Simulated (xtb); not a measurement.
C₂H₈N, charge +1, singlet, geometry from GFN2-xTB. Base run: GFN1-xTB run with xtb 6.7.1.

Input for xtb:
```
$ xtb mol.xyz --gfn 1 --chrg 1 --uhf 0 --json

# file mol.xyz
11

C     -0.02333821    -0.27178422     1.23058526
N      0.03459018     0.54534707     0.00080941
C     -0.01095720    -0.26891545    -1.23138777
H      0.81917921    -0.96023702     1.25829085
H      0.01259112     0.36354745     2.11314052
H     -0.94632669    -0.84824181     1.24954279
H      0.89993071     1.10048027     0.00580798
H      0.83180433    -0.95731169    -1.25222260
H      0.03383921     0.36847078    -2.11205406
H     -0.93370156    -0.84531649    -1.26097066
H     -0.75367517     1.20537707    -0.00238562
```

Variants of this job, named by their change:

```csv
change,ΔE vs base (kcal/mol),SCF cycles
base,0.000,8
charge = 1; multiplicity = 5,479.4,20
charge = 1; multiplicity = 3,234.9,20
charge = 0; multiplicity = 2,-153.0,17
charge = 3; multiplicity = 1,1220.1,12
charge = 2; multiplicity = 2,533.0,11
charge = 2; multiplicity = 4,778.2,20
```

All states are at the same geometry, so the differences are vertical. In GFN-xTB differences between charges lack an empirical shift and aren't ionisation energies, and spin states lack spin polarisation.
